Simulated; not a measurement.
Diatomic BF, closed-shell singlet (the spin of the measured ground state).

D_e counts from the fitted minimum to each atom's lowest state at the same level, without counterpoise. The singlet is restricted.

Frozen-core correlation. CBS(a, b) extrapolates the correlation energy as X⁻³ and adds the Hartree–Fock energy of set b.

Run with an electronic-structure code (Gaussian orbitals). Values without a source in brackets are computed.

**Question.** Estimate the bond energy D_e that CCSD(T)/CBS(aug-cc-pVQZ, aug-cc-pV5Z) returns for this input.

**Answer.** 181.8 kcal/mol

**Question.** Estimate the bond energy D_e that r2SCAN/def2-TZVPP returns for this input.

**Answer.** 180.6 kcal/mol

**Question.** Estimate the bond energy D_e that CCSD/def2-TZVPP returns for this input.

**Answer.** 173.7 kcal/mol

The program is a code for electronic structure.
